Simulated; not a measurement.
Input file for the program: U-wB97X-V/cc-pVTZ on BH, a point of a bond scan (R = 2.836 Å).

Input:
```yaml
crystal:
  periodic: [false, false, false]
  atoms:
    - {symbol: B, position_ang: [-0.00000000, -0.00000000, -0.20550988]}
    - {symbol: H, position_ang: [0.00000000, 0.00000000, 2.63052646]}
basis:
  gaussian:
    orbitals: cc-pVTZ
hamiltonian:
  xc: {name: wB97X-V}
magnetization: {spin_polarized: true, initial_magnetization: 0}
```

The log:

```
WARN dft: RAYON_NUM_THREADS=1 ignored (pool sized by the plan → 1); use --threads N
Functional definition: wB97X-V
integrals: 0.01 GiB planned
272 factors; their error is unknown
integrals: 0.04 GiB planned
60 factors; integrals over basis functions are off by at most 1.6e-4 eV
mean field: 0.11 GiB planned
mean field evaluation 1: about -681.1213 eV, gradient 1.1e1 eV
mean field evaluation 2: about -680.1543 eV, gradient 1.6e1 eV
mean field evaluation 4: about -683.9280 eV, gradient 5.5e-1 eV
mean field evaluation 8: about -683.9267 eV, gradient 7.0e-3 eV
mean field evaluation 16: about -684.6373 eV, gradient 1.1e0 eV
mean field evaluation 32: about -684.6758 eV, gradient 1.5e-2 eV
mean field evaluation 64: about -684.6730 eV, gradient 8.2e-6 eV
mean field -684.67303276 eV, -25.1612698660 hartree, gradient 8.2e-6 eV, S^2 0.823363; 4 other end points of the search recorded, 0 dependent functions left out
reference -684.67303284 eV, -25.1612698689 hartree; 3, 3 occupied and 41, 41 virtual orbitals, 272 factors
Total energy: -684.67303284 eV, -25.1612698689 hartree
```

Self-consistency was reached. Its determinant has ⟨S²⟩ = 0.82, a mixture of spin states.

Cost: about 3 core-seconds (a rough figure).
